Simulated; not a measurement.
The input, for the program:

```yaml
crystal:
  periodic: [false, false, false]
  atoms:
    - {symbol: Ru, position_ang: [0.000162, 0.001479, 0.235888]}
    - {symbol: C, position_ang: [-0.000672, -0.014664, -1.612671]}
    - {symbol: H, position_ang: [0.047292, -0.885558, -2.233235]}
    - {symbol: H, position_ang: [-0.055485, 0.912036, -2.203433]}
basis:
  gaussian: {orbitals: def2-SVP}
total_charge: 1
magnetization: {spin_polarized: true, initial_magnetization: 3}
correlation: {method: ccsdt_q, electrons: outside_noble_gas}
```

```sh
$ dft run in.yaml --threads 1 --pin off --events-out ev --progress --plain --max-ram 2393MiB
```

**Question.** Roughly how long does this take on 1 thread of AMD EPYC, shared host, and how much host memory?

**Answer.** 18 min wall and 1.5 GiB.

```
1028 factors; integrals over basis functions are off by at most 1.5e-7 eV
mean field evaluation 1: about -3608.7203 eV, gradient 2.7e1 eV
mean field evaluation 2: about -3608.8286 eV, gradient 2.7e1 eV
mean field evaluation 4: about -3612.6812 eV, gradient 5.7e0 eV
mean field evaluation 8: about -3613.2514 eV, gradient 1.2e0 eV
mean field evaluation 16: about -3613.5525 eV, gradient 2.3e-2 eV
mean field evaluation 32: about -3613.5525 eV, gradient 2.4e-3 eV
mean field evaluation 64: about -3535.5230 eV, gradient 9.1e1 eV
mean field evaluation 96: about -3613.5084 eV, gradient 2.3e-1 eV
mean field evaluation 128: about -3613.4847 eV, gradient 2.8e-2 eV
mean field evaluation 160: about -3613.5532 eV, gradient 8.4e-2 eV
...
cycle  33  -8.20215113 eV  change   -8.0e-6 eV  update   7.4e-6
cycle  34  -8.20215368 eV  change   -2.6e-6 eV  update   5.2e-6
cycle  35  -8.20215457 eV  change   -8.9e-7 eV  update   3.8e-6
cycle  36  -8.20215491 eV  change   -3.4e-7 eV  update   2.9e-6
cycle  37  -8.20215545 eV  change   -5.3e-7 eV  update   2.5e-6
cycle  38  -8.20215634 eV  change   -9.0e-7 eV  update   2.2e-6
cycle  39  -8.20215747 eV  change   -1.1e-6 eV  update   2.0e-6
cycle  40  -8.20215787 eV  change   -4.1e-7 eV  update   1.8e-6
cycle   1  -8.20215799 eV  update   1.6e-6
cycle   2  -8.20215805 eV  change   -5.8e-8 eV  update   1.5e-6
perturbative correction -0.04142839 eV, -0.0015224651 hartree
Total energy: -3621.79604828 eV, -133.0985498329 hartree
```
